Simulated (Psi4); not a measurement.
# B3LYP/cc-pVTZ run of MgCl2 (SMILES [Cl][Mg][Cl])

Aim: the vertical singlet–triplet gap of MgCl2 at B3LYP/cc-pVTZ, from 2 runs. 

Program for the calculation: Psi4 1.11.

2 further runs of the same task are left out: 2 that didn't finish. Runs told in other sessions of the task aren't counted.

### 1 Starting point

The species is MgCl2 (3 atoms), meant as a singlet with charge 0. SMILES: `[Cl][Mg][Cl]`. Geometry: relaxed at PBE0-D4/def2-TZVP.

Bond lengths: Cl1–Mg2 2.169 Å, Mg2–Cl3 2.169 Å. Angles: Cl1–Mg2–Cl3 179.9°.

### 2 The energy at B3LYP/cc-pVTZ

calc.py reads:

```python
import psi4

psi4.set_memory('1600 MB')
psi4.set_num_threads(1)
psi4.set_output_file('output.dat', False)

geom = psi4.geometry("""
0 1
Cl     0.87721087     3.86033253     0.88665950
Mg    -0.00963760    -0.04006219    -0.00888171
Cl    -0.88836025    -3.94272459    -0.90253320
units bohr
symmetry c1
""")

psi4.set_options(dict(puream=True, e_convergence=1e-09, d_convergence=1e-08, scf_type='pk', dft_radial_points=99, dft_spherical_points=590))

e, wfn = psi4.energy('b3lyp/cc-pVTZ', return_wfn=True)
psi4.oeprop(wfn, 'WIBERG_LOWDIN_INDICES', 'MAYER_INDICES', 'MULLIKEN_CHARGES')
print(f'total energy {e:.8f} hartree = {e * 27.211386:.5f} eV')
for k, v in sorted(psi4.core.scalar_variables().items()):
    print(f'{k:45s} {v:18.10f}')
```

Launch:

```sh
$ python calc.py
```

output.dat:

```text
Psi4 1.11 release

   => Loading Basis Set <=

    Name: CC-PVTZ
    Role: ORBITAL
    Keyword: BASIS

         ---------------------------------------------------------
                                   SCF
                              RKS Reference
                        1 Threads,   1525 MiB Core
         ---------------------------------------------------------

  ==> Geometry <==

    Molecular point group: c1
    Full point group: Cs

    Geometry (in Bohr), charge = 0, multiplicity = 1:

       Center              X                  Y                   Z               Mass
    ------------   -----------------  -----------------  -----------------  -----------------
         CL           1.091747687792     3.950902490675     0.000000000000    34.968852682000
         MG          -0.003103156803     0.000855039385    -0.000000000000    23.985041697000
         CL          -1.089619240914    -3.951488959882    -0.000000000000    34.968852682000

  Running in c1 symmetry.

  Rotational constants: A = 180387.48775  B =      0.05123  C =      0.05123 [cm^-1]
  Rotational constants: A = 5407880834.36771  B =   1535.87020  C =   1535.86976 [MHz]
  Nuclear repulsion =  134.789972198390871

  Charge       = 0
  Multiplicity = 1
  Electrons    = 46
  Nalpha       = 23
  Nbeta        = 23

  ==> Algorithm <==

  SCF Algorithm Type is PK.
  DIIS enabled.
  MOM disabled.
  Fractional occupation disabled.
  Guess Type is SAD.
  Energy threshold   = 1.00e-09
  Density threshold  = 1.00e-08
  Integral threshold = 1.00e-12

  ==> Primary Basis <==

  Basis Set: CC-PVTZ
    Blend: CC-PVTZ
    Number of shells: 36
    Number of basis functions: 102
    Number of Cartesian functions: 117
    Spherical Harmonics?: true
    Max angular momentum: 3

  ==> DFT Potential <==

   => LibXC <=

    Version 7.1.2

   => Composite Functional: B3LYP <=

    B3LYP Hyb-GGA Exchange-Correlation Functional

    Deriv               =              1
    GGA                 =           TRUE
    Meta                =          FALSE

    Exchange Hybrid     =           TRUE
    MP2 Hybrid          =          FALSE

   => Exchange Functionals <=

    0.0800   Slater exchange
    0.7200         Becke 88

   => Exact (HF) Exchange <=

    0.2000               HF

   => Correlation Functionals <=

    0.1900   Vosko, Wilk & Nusair (VWN5_RPA)
    0.8100   Lee, Yang & Parr

   => LibXC Density Thresholds  <==

    XC_HYB_GGA_XC_B3LYP:  1.00E-15

   => Molecular Quadrature <=

    Radial Scheme          =       TREUTLER
    Pruning Scheme         =           NONE
    Nuclear Scheme         =       TREUTLER

    Blocking Scheme        =         OCTREE
    BS radius alpha        =              1
    Pruning alpha          =              1
    Radial Points          =             99
    Spherical Points       =            590
    Total Points           =         168257
    Total Blocks           =           1434
    Max Points             =            255
    Max Functions          =            102
    Weights Tolerance      =       1.00E-15

  ==> Integral Setup <==

  Using in-core PK algorithm.
   Calculation information:
      Number of atoms:                   3
      Number of AO shells:              36
      Number of primitives:            192
      Number of atomic orbitals:       117
      Number of basis functions:       102

      Integral cutoff                 1.00e-12
      Number of threads:                 1

  Performing in-core PK
  Using 27599262 doubles for integral storage.
  We computed 201277 shell quartets total.
  Whereas there are 222111 unique shell quartets.

  ==> DiskJK: Disk-Based J/K Matrices <==

    J tasked:                  Yes
    K tasked:                  Yes
    wK tasked:                  No
    Memory [MiB]:              825
    Schwarz Cutoff:          1E-12

  Cached 50.0% of DFT collocation blocks in 0.190 [GiB].

  Minimum eigenvalue in the overlap matrix is 1.0399850441E-03.
  Reciprocal condition number of the overlap matrix is 2.4738899260E-04.
    Using symmetric orthogonalization.

  ==> Pre-Iterations <==

  SCF Guess: Superposition of Atomic Densities via on-the-fly atomic UHF (no occupation information).

   -------------------------
    Irrep   Nso     Nmo
   -------------------------
     A        102     102
   -------------------------
    Total     102     102
   -------------------------

  ==> Iterations <==

                        Total Energy        Delta E     RMS |[F,P]|

   @RKS iter SAD: -1120.26787661438516   -1.12027e+03   0.00000e+00
   @RKS iter   1: -1120.61080339798195   -3.42927e-01   4.90744e-03 ADIIS/DIIS
   @RKS iter   2: -1120.58577454013403    2.50289e-02   5.34749e-03 ADIIS/DIIS
   @RKS iter   3: -1120.72961877033731   -1.43844e-01   5.85039e-04 ADIIS/DIIS
   @RKS iter   4: -1120.73174439694162   -2.12563e-03   1.13204e-04 ADIIS/DIIS
   @RKS iter   5: -1120.73181945055694   -7.50536e-05   1.29919e-05 DIIS
   @RKS iter   6: -1120.73182014554413   -6.94987e-07   1.54299e-06 DIIS
   @RKS iter   7: -1120.73182015962288   -1.40788e-08   1.59857e-07 DIIS
   @RKS iter   8: -1120.73182015979296   -1.70076e-10   4.62095e-09 DIIS
  Energy and wave function converged.

  ==> Post-Iterations <==

   Electrons on quadrature grid:
      Ntotal   =   45.9999993928 ; deviation = -6.072e-07

    Orbital Energies [Eh]
    ---------------------

    Doubly Occupied:

       1A   -101.530530     2A   -101.530529     3A    -46.902050
       4A     -9.437371     5A     -9.437368     6A     -7.196002
       7A     -7.196000     8A     -7.193635     9A     -7.193635
      10A     -7.193634    11A     -7.193634    12A     -3.175432
      13A     -1.921860    14A     -1.921860    15A     -1.916358
      16A     -0.792012    17A     -0.788352    18A     -0.374991
      19A     -0.348929    20A     -0.324173    21A     -0.324173
      22A     -0.319461    23A     -0.319461

    Virtual:

      24A     -0.075561    25A     -0.017534    26A     -0.017534
      27A      0.030310    28A      0.070760    29A      0.077987
      30A      0.077988    31A      0.172682    32A      0.172682
      33A      0.215876    34A      0.215883    35A      0.226133
      36A      0.243393    37A      0.297184    38A      0.352289
      39A      0.352289    40A      0.391824    41A      0.391824
      42A      0.430620    43A      0.430620    44A      0.440629
      45A      0.474921    46A      0.487182    47A      0.487184
      48A      0.503861    49A      0.503861    50A      0.544151
      51A      0.544154    52A      0.570934    53A      0.721440
      54A      0.721443    55A      0.743497    56A      0.743497
      57A      0.745469    58A      0.752772    59A      0.763909
      60A      0.763909    61A      0.813358    62A      0.813358
      63A      0.814202    64A      0.814204    65A      1.096624
      66A      1.147286    67A      1.168281    68A      1.168281
      69A      1.268961    70A      1.792120    71A      1.929052
      72A      1.929053    73A      1.936124    74A      1.936125
      75A      1.983781    76A      1.983781    77A      2.049330
      78A      2.049331    79A      2.066674    80A      2.081983
      81A      2.096137    82A      2.096137    83A      2.097798
      84A      2.097798    85A      2.100746    86A      2.100746
      87A      2.194311    88A      2.194311    89A      2.240797
      90A      2.240797    91A      2.265521    92A      2.265521
      93A      2.269703    94A      2.285584    95A      2.285588
      96A      2.436800    97A      2.639315    98A      2.639316
      99A      2.801507   100A      2.971346   101A      5.138680
     102A      5.234893

    Final Occupation by Irrep:
              A
    DOCC [    23 ]
    NA   [    23 ]
    NB   [    23 ]

  @RKS Final Energy: -1120.73182015979296

   => Energetics <=

    Nuclear Repulsion Energy =            134.7899721983908705
    One-Electron Energy =               -1820.0928162141615303
    Two-Electron Energy =                 623.4578482389854344
    DFT Exchange-Correlation Energy =     -58.8868243830076494
    Empirical Dispersion Energy =           0.0000000000000000
    VV10 Nonlocal Energy =                  0.0000000000000000
    Total Energy =                      -1120.7318201597929601

Computation Completed

Properties will be evaluated at   0.000000,   0.000000,   0.000000 [a0]

Properties computed using the SCF density matrix

 Multipole Moments:

 ------------------------------------------------------------------------------------
     Multipole            Electronic (a.u.)      Nuclear  (a.u.)        Total (a.u.)
 ------------------------------------------------------------------------------------

 L = 1.  Multiply by 2.5417464519 to convert [e a0] to [Debye]
 Dipole X            :         -0.0031409           -0.0010543           -0.0041952
 Dipole Y            :          0.0008640            0.0002905            0.0011545
 Dipole Z            :          0.0000000           -0.0000000            0.0000000
 Magnitude           :                                                    0.0043512

 ------------------------------------------------------------------------------------

	total time  =         19 seconds =       0.32 minutes

Properties will be evaluated at   0.000000,   0.000000,   0.000000 [a0]
OEProp: No title given, name of density matrix used for the following properties is 'SCF density'
  Mulliken Charges: (a.u.)
   Center  Symbol    Alpha    Beta     Spin     Total
       1    CL     8.67245  8.67245  0.00000 -0.34491
       2    MG     5.65509  5.65509  0.00000  0.68982
       3    CL     8.67245  8.67245  0.00000 -0.34491

   Total alpha = 23.00000, Total beta = 23.00000, Total charge =  0.00000

  Mayer Bond Indices:

  Irrep: 1 Size: 3 x 3

                 1                   2                   3

    1     0.00000000000000     1.09462053740788     0.00668493931853
    2     1.09462053740788     0.00000000000000     1.09462222173064
    3     0.00668493931853     1.09462222173064     0.00000000000000

  Atomic Valences:

 #  #
 Irrep: 1
      1:    1.101305476726414
      2:    2.189242759138515
      3:    1.101307161049169

  Wiberg Bond Indices using Orthogonal Lowdin Orbitals:

  Irrep: 1 Size: 3 x 3

                 1                   2                   3

    1     0.00000000000000     1.91588507015365     0.02317974282521
    2     1.91588507015365     0.00000000000000     1.91588848073480
    3     0.02317974282521     1.91588848073480     0.00000000000000

  Atomic Valences:

 #  #
 Irrep: 1
      1:    1.939064812978860
      2:    3.831773550888451
      3:    1.939068223560013
```

Standard output:

```text
total energy -1120.73182016 hartree = -30496.66616 eV
CURRENT ENERGY                                  -1120.7318201598
CURRENT REFERENCE ENERGY                        -1120.7318201598
DD SOLVATION ENERGY                                 0.0000000000
DFT FUNCTIONAL TOTAL ENERGY                     -1120.7318201598
DFT TOTAL ENERGY                                -1120.7318201598
DFT VV10 ENERGY                                     0.0000000000
DFT XC ENERGY                                     -58.8868243830
GRID ELECTRONS ALPHA                               22.9999996964
GRID ELECTRONS BETA                                22.9999996964
GRID ELECTRONS TOTAL                               45.9999993928
NUCLEAR REPULSION ENERGY                          134.7899721984
ONE-ELECTRON ENERGY                             -1820.0928162142
PCM POLARIZATION ENERGY                             0.0000000000
PE ENERGY                                           0.0000000000
SCF ITERATION ENERGY                            -1120.7318201598
SCF ITERATIONS                                      8.0000000000
SCF TOTAL ENERGY                                -1120.7318201598
TWO-ELECTRON ENERGY                               623.4578482390
XC GRID RADIAL POINTS                              99.0000000000
XC GRID SPHERICAL POINTS                          590.0000000000
XC GRID TOTAL POINTS                           168257.0000000000
```

Wall time 21 s (1 thread of Intel Xeon Platinum 8488C (Sapphire Rapids), shared host); peak memory 0.99 GiB.

(Part 1 of 2 ends here.)
